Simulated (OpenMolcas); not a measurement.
# A workflow on CF3 (SMILES F[C](F)F), part 3 of 4

OpenMolcas 26.06. Earlier steps stand in the parts before.

## (5) The energy along one coordinate at SC-NEVPT2(3,3)/ANO-RCC-VDZP (DKH2, pt2 variant SC-NEVPT2) (run 4)

The input, step4.input:

```
>>> COPY $CurrDir/step2.RasOrb $Project.RasOrb
>>> ForEach K in (1, 2, 3, 4, 5, 6, 7, 8, 9)
&GATEWAY
Coord=$CurrDir/point$K.xyz
Basis=ANO-RCC-VDZP
Group=NoSym
&SEWARD
&RASSCF
FileOrb=$Project.RasOrb
Spin=2
Nactel=3 0 0
Inactive=15
Ras2=3
OrbListing=Nothing
OrbAppear=Compact
&CASPT2
SC-NEVPT2
Frozen=4
>>> EndDo
```

On the command line:

```sh
export MOLCAS_MEM=1860
pymolcas step4.input > step4.log
```

The program printed:

```text
--- Start Module: gateway ---

                                              &GATEWAY

                       available to each process: 1.9 GB of memory, 1 thread

++    Symmetry information:
      ---------------------

                    Character Table for C1

                             E
                    a        1  x, y, xy, Rz, z, xz, Ry, yz, Rx, I
--

++    Basis set information:
      ----------------------

      Basis set label: F.ANO-RCC...3S2P1D.

      Electronic valence basis set:
      ------------------
      Associated Effective Charge   9.000000 au
      Associated Actual Charge      9.000000 au
      Nuclear Model: Point charge

      Shell  nPrim  nBasis  Cartesian Spherical Contaminant
         s      14       3        X
         p       9       2        X
         d       4       1                 X

      Basis set label: C.ANO-RCC...3S2P1D.

      Electronic valence basis set:
      ------------------
      Associated Effective Charge   6.000000 au
      Associated Actual Charge      6.000000 au
      Nuclear Model: Point charge

      Shell  nPrim  nBasis  Cartesian Spherical Contaminant
         s      14       3        X
         p       9       2        X
         d       4       1                 X

      Basis set label: F.ANO-RCC...3S2P1D.

      Electronic valence basis set:
      ------------------
      Associated Effective Charge   9.000000 au
      Associated Actual Charge      9.000000 au
      Nuclear Model: Point charge

      Shell  nPrim  nBasis  Cartesian Spherical Contaminant
         s      14       3        X
         p       9       2        X
         d       4       1                 X
--

++    Molecular structure info:
      -------------------------

                    ************************************************
                    **** Cartesian Coordinates / bohr, angstrom ****
                    ************************************************

     Center  Label                x              y              z                     x              y              z
        1      F1              -2.094346       0.031048       0.396833             -1.108280       0.016430       0.209995
        2      C2              -0.074644      -0.112439      -0.541784             -0.039500      -0.059500      -0.286700
        3      F3               1.245141      -1.974575       0.429535              0.658900      -1.044900       0.227300
        4      F4               1.149142       2.039959      -0.389095              0.608100       1.079500      -0.205900

                    ***************************************
                    *    InterNuclear Distances / bohr    *
                    ***************************************

               1 F1            2 C2            3 F3            4 F4
    1 F1       0.000000
    2 C2       2.231767        0.000000
    3 F3       3.895608        2.480493        0.000000
    4 F4       3.895333        2.480682        4.098275        0.000000

                    *******************************************
                    *    InterNuclear Distances / angstrom    *
                    *******************************************

               1 F1            2 C2            3 F3            4 F4
    1 F1       0.000000
    2 C2       1.181000        0.000000
    3 F3       2.061467        1.312620        0.000000
    4 F4       2.061322        1.312721        2.168713        0.000000

                    **************************************
                    *    Valence Bond Angles / degree    *
                    **************************************
                          Atom centers                 Phi
                      1 F1       2 C2       3 F3       111.41
                      1 F1       2 C2       4 F4       111.39
                      3 F3       2 C2       4 F4       111.39
--

            Nuclear Potential Energy            129.08531793 au

--- Stop Module: gateway /rc=_RC_ALL_IS_WELL_ ---

--- Start Module: seward ---

                                              &SEWARD

                       available to each process: 1.9 GB of memory, 1 thread

               SEWARD will generate:
                  Multipole Moment integrals up to order  2
                  Kinetic Energy integrals
                  Nuclear Attraction integrals (point charge)
                  One-Electron Hamiltonian integrals
                  Velocity integrals
                  Relativistic Douglas-Kroll-Hess integrals:
                    - Parametrization         : EXP
                    - DKH order of Hamiltonian: 2
                    - DKH order of Properties : 0
                         - multipole moment operators
                         - electric potential operators
                         - contact operators
                  Orbital angular momentum around (  0.0696   0.0070   0.0262 )
                  Velocity quadrupole around (  0.0696   0.0070   0.0262 )
                  Atomic mean-field integrals
                  Two-Electron Repulsion integrals

                   Integrals are discarded if absolute value <: 1.00E-14
                   Integral cutoff threshold is set to       <: 1.00E-16

            Nuclear Potential Energy            129.08531793 au

      Basis set specifications :
      Symmetry species         a
      Basis functions           56

--- Stop Module: seward /rc=_RC_ALL_IS_WELL_ ---
--- Module seward spent 2 seconds ---

--- Start Module: rasscf ---

                                              &RASSCF

                       available to each process: 1.9 GB of memory, 1 thread

[... 82 lines left out ...]
                                         RASSCF iterations: Energy and convergence statistics
[... 22 lines left out ...]
      conf/sym  111     Coeff  Weight
[... 24 lines left out ...]
      Final state energy(ies):
[... 98 lines left out ...]
      Spin density orbitals for root   1 are written to the SPDORB.1 file
[... 93 lines left out ...]
      Reference energy:        -336.5366015305
[... 16 lines left out ...]
      Total energy:            -337.1732258079
[... 263 lines left out ...]
      Convergence after 12 iterations
[... 16 lines left out ...]
      Natural orbitals and occupation numbers for root  1
[... 23 lines left out ...]
::    RASSCF root number  1 Total energy:   -336.55589704
[... 107 lines left out ...]
 ###    WARNING: User changed nr of frozen orbitals.                         ###
[... 84 lines left out ...]
      Total energy:            -337.1977644294
[... 15 lines left out ...]
      Reference weight:           0.86785
[... 269 lines left out ...]
      Note: transformation to natural orbitals
[... 12 lines left out ...]
      *                                                    Final results                                                     *
[... 20 lines left out ...]
      Von Neumann Entropy (Root   1) =  0.61758
[... 152 lines left out ...]
      Imaginary shift                            0.00
[... 40 lines left out ...]
      Reference weight:           0.86375
[... 27 lines left out ...]
::    SC-NEVPT2 Root  1     Total energy:   -337.18960057
[... 256 lines left out ...]
      printout of CI-coefficients larger than  0.05 for root  1
[... 14 lines left out ...]
++    Final optimization conditions:
[... 46 lines left out ...]
      Dipole Moment (debye):
[... 142 lines left out ...]
 Compute H0 matrices for state    1
[... 29 lines left out ...]
  FINAL SC-NEVPT2 RESULT:
[... 188 lines left out ...]
      Nuclear repulsion energy =  110.33887405
[... 89 lines left out ...]
      energy=    -336.469976
[... 19 lines left out ...]
      RASSCF energy for state  1                   -336.46997626
[... 110 lines left out ...]
      Natural orbitals for root   1 are written to the RASORB.1 file
[... 92 lines left out ...]
  FINAL PC-NEVPT2 RESULT:
[... 15 lines left out ...]
      Reference energy:        -336.4699762634
[... 254 lines left out ...]
                                         RASSCF iterations: Energy and convergence statistics
[... 22 lines left out ...]
      conf/sym  111     Coeff  Weight
[... 26 lines left out ...]
      Final state energy(ies):
[... 100 lines left out ...]
      Spin density orbitals for root   1 are written to the SPDORB.1 file
[... 93 lines left out ...]
      Reference energy:        -336.4443990635
[... 16 lines left out ...]
      Total energy:            -337.0689299512
[... 261 lines left out ...]
      Convergence after 19 iterations
[... 16 lines left out ...]
      Natural orbitals and occupation numbers for root  1
[... 23 lines left out ...]
::    RASSCF root number  1 Total energy:   -336.44718521
[... 109 lines left out ...]
 ###    WARNING: User changed nr of frozen orbitals.                         ###
[... 84 lines left out ...]
      Total energy:            -337.0586016572
[... 15 lines left out ...]
      Reference weight:           0.87010
[... 267 lines left out ...]
      Note: transformation to natural orbitals
[... 12 lines left out ...]
      *                                                    Final results                                                     *
[... 20 lines left out ...]
      Von Neumann Entropy (Root   1) =  0.72542
[... 154 lines left out ...]
      Imaginary shift                            0.00
[... 40 lines left out ...]
      Reference weight:           0.87053
[... 27 lines left out ...]
::    SC-NEVPT2 Root  1     Total energy:   -337.05739370
[... 256 lines left out ...]
      printout of CI-coefficients larger than  0.05 for root  1
[... 12 lines left out ...]
++    Final optimization conditions:
[... 46 lines left out ...]
      Dipole Moment (debye):
[... 6 lines left out ...]
      In traceless form (debye*angstrom)
                  XX= -8.4860E-01              XY= -3.5159E-01              XZ= -1.8361E+00              YY= -1.6925E+00
                  YZ=  8.5360E-01              ZZ=  2.5411E+00
--

      Mulliken spin population analysis for root number:  1
      ---------------------------------------------------

++    Molecular charges:
      ------------------

      Mulliken spin population per centre
      ---------------------------

                F1      C2      F3      F4
      Total    1.0001 -0.0001  0.0000  0.0000

      Total electronic spin=    1.000000
--

      LoProp population analysis for root number:  1
      -----------------------------------------------

++    LoProp analysis:
      ----------------

++    Static properties:
      ------------------

      LoProp Charges per center

                   F1       C2       F3       F4
      Nuclear      9.0000   6.0000   9.0000   9.0000
      Electronic  -9.0002  -5.5176  -9.2411  -9.2411

      Total       -0.0002   0.4824  -0.2411  -0.2411
--

      Natural Bond Order analysis for root number:  1

++    Natural Bond Order analysis
      ---------------------------
      Based on LoProp computed density
      -------------------------------------------------------------------------------------
      Atom A       Atom B       Bond Order
      -------------------------------------------------------------------------------------
      NBO located      1.000 non-bonded electrons on atom F1
      NBO located      1.000 non-bonded electrons on atom F1
      NBO located      0.995 non-bonded electrons on atom C2
      NBO located      0.999 non-bonded electrons on atom F3
      NBO located      0.995 non-bonded electrons on atom F3
      NBO located      0.999 non-bonded electrons on atom F4
      NBO located      0.962 non-bonded electrons on atom F4
      The remaining    9.896 electrons are to be considered as diffuse
--

--

      Average orbitals are written to the RASORB file
      Natural orbitals for root   1 are written to the RASORB.1 file
      Spin density orbitals for root   1 are written to the SPDORB.1 file

--- Stop Module: rasscf /rc=_RC_ALL_IS_WELL_ ---
--- Module rasscf spent 1 second ---

--- Start Module: caspt2 ---

                                              &CASPT2

                       available to each process: 1.9 GB of memory, 1 thread

 ###############################################################################
 ###    WARNING: User changed nr of frozen orbitals.                         ###
 ###############################################################################

++    Wave function specifications:
      -----------------------------

      Number of closed shell electrons          22
      Number of electrons in active shells       3
      Max number of holes in RAS1 space          0
      Max number of electrons in RAS3 space      0
      Number of inactive orbitals               11
      Number of active orbitals                  3
      Number of secondary orbitals              38
      Spin quantum number                      0.5
      State symmetry                             1
      Number of CSFs                             8
      Number of CASSCF root(s) available         1
      NEVPT2 state passed to geometry opt.       1
      A file JOBMIX will be created
      This is a CASSCF or RASSCF reference function
--

++    Orbital specifications:
      -----------------------

      Symmetry species                           1
                                                 a
      Frozen orbitals                            4
      Inactive orbitals                         11
      Active orbitals                            3
      Secondary orbitals                        38
      Deleted orbitals                           0
      Number of basis functions                 56
--

++    NEVPT2 specifications:
      ----------------------

      Type of calculation                        SS-NEVPT2
      Internal contraction for energies          partially and strongly contracted
                                                 (PC-NEVPT2 and SC-NEVPT2)
      Denominator threshold for SC-NEVPT2        1.00E-09
      Fock operator                              state-specific
      0th-order Hamiltonian                      DYALL
      IPEA shift                                 0.00
      Real shift                                 0.00
      Imaginary shift                            0.00
      The input orbitals will be transformed to quasi-canonical
--

--------------------------------------------------------------------------------
 Estimated memory requirements:
  POLY3 :                   250248
  RHS:                      304320
  SIGMA :                   347812
  PRPCTL:                        0
 Available workspace:    232488372

++ NEVPT2 computation for group   1

********************************************************************************
 Multi-State initialization phase begins for group   1
--------------------------------------------------------------------------------
********************************************************************************
 Compute H0 matrices for state    1
--------------------------------------------------------------------------------
--------------------------------------------------------------------------------
 H0 matrices have been computed.

********************************************************************************
  NEVPT2 EQUATION SOLUTION
--------------------------------------------------------------------------------

  Total nr of NEVPT2 parameters:
   Before reduction:      164980
   After  reduction:      160005

 Variance of |WF0>:       2.9655321558
-----------------------------------------------------------------------------------------------------------------------------

  FINAL PC-NEVPT2 RESULT:

      Reference energy:        -336.4487652893
      E2 (Non-variational):      -0.6073551965
      E2 (Variational):          -0.6073551965
      Total energy:            -337.0561204858
      Residual norm:              0.0000000000
      Reference weight:           0.87058

      Contributions to the PC-NEVPT2 correlation energy
      Active & Virtual Only:         -0.0101740131
      One Inactive Excited:          -0.0774594651
      Two Inactive Excited:          -0.5197217183

  FINAL SC-NEVPT2 RESULT:

      Reference energy:        -336.4487652893
      E2 (Non-variational):      -0.6073303355
      E2 (Variational):          -0.6073303355
      Total energy:            -337.0560956248
      Residual norm:              0.0000000000
      Reference weight:           0.87061

      Contributions to the SC-NEVPT2 correlation energy
      Active & Virtual only:         -0.0101739535
      One Inactive Excited:          -0.0774351293
      Two Inactive Excited:          -0.5197212527

   (Skip denominator check etc. with SC-NEVPT2 wavefunction)

   (Skipping property calculation,
    use PROP keyword to activate)
--

  Total SC-NEVPT2 energies:
::    SC-NEVPT2 Root  1     Total energy:   -337.05609562

  A NEW JOBIPH FILE NAMED 'JOBMIX' IS PREPARED.
********************************************************************************
--- Stop Module: caspt2 /rc=_RC_ALL_IS_WELL_ ---

>>> END FOREACH

.##################.
.# Happy landing! #.
.##################.

    Timing: Wall=42.05 User=37.13 System=4.83
```

It took 43 s on 1 thread of Arm Neoverse V2, shared host; peak memory 0.39 GiB.

The scan, from its lowest point:

```tsv
C2–F1 (Å)	energy (kJ/mol)
1.181	61.9
1.313	0.0
1.444	18.9
1.641	101.8
1.903	224.1
2.232	335.8
2.625	363.2
3.151	366.0
3.938	369.5
```

(Part 3 of 4 ends here.)
